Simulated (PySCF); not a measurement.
Consider gamma-butyrolactone, `O=C1CCCO1` (C4H6O2). Coordinates in Å; atoms count from 1 in this order:
```
O     2.1944    0.9319   -1.0965
C     1.1451    0.5608   -0.6673
C     0.8376   -0.6912    0.1348
C    -0.5163   -0.3833    0.7528
C    -1.1136    0.5646   -0.2845
O    -0.0056    1.2452   -0.8580
H     0.7901   -1.5347   -0.5751
H     1.6505   -0.9017    0.8412
H    -1.1460   -1.2654    0.9320
H    -0.3870    0.1403    1.7129
H    -1.6477    0.0173   -1.0810
H    -1.7980    1.3140    0.1365
```

Computed at ωB97X-D3(BJ)/def2-TZVP // PBE0-D3(BJ)/def2-SVP with PySCF (density fitting, grid level 2). ωB97X-D3(BJ) is ωB97X-V with D3(BJ) in place of VV10. Thermal corrections: PBE0-D3(BJ)/def2-SVP frequencies, unscaled, ideal gas at 298.15 K and 1 bar, quasi-RRHO entropy.

Task: Rank these of its sites by proton affinity, highest first.
A. O6 (ester-type oxygen)
B. O1 (carboxyl C=O oxygen)

Result: B (851 kJ/mol), A (766 kJ/mol).

Task: For O1 (carboxyl C=O oxygen), what are ΔE (electronic) and ΔG(298 K) of removing the proton again?

Result: ΔE = 879 and ΔG = 819 kJ/mol, beside ΔH = 851 kJ/mol. The protonated species is `[OH+]=C1CCCO1`.

Cost: the PySCF run behind this (12 atoms in its input) took 13 min of wall time on one thread of Arm Neoverse V1, with a peak memory of 0.77 GiB. The host was shared, so the time is rough.
